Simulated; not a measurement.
HN, SMILES `[NH]` (charge 0, multiplicity 3).

Cartesian coordinates (Å):
```xyz
2

N      0.5208     0.0000     0.0000
H     -0.5208     0.0000     0.0000
```
Charge 0, spin multiplicity 3.

Frozen-core energies in cc-pVDZ from the program at a geometry from B3LYP-D3(BJ)/def2-TZVP; the HF reference has <S^2> = 2.01 and the T1 diagnostic is 0.008.

| level | energy (Ha) |
|---|---|
| HF | -54.96647 |
| MP2 | -55.07032 |
| CCSD | -55.08993 |
| CCSD(T) | -55.09146 |

Q: Estimate the energies of CCSDT, CCSDT(Q) and full CI, and give each level's error against full CI.

A: 
```tsv
level	energy (Ha)	error against full CI (mHa)
MP2	-55.07032	21.49
CCSD	-55.08993	1.87
CCSD(T)	-55.09146	0.35
CCSDT	-55.09175	0.06
CCSDT(Q)	-55.09186	-0.05
full CI	-55.09181	0.00
```
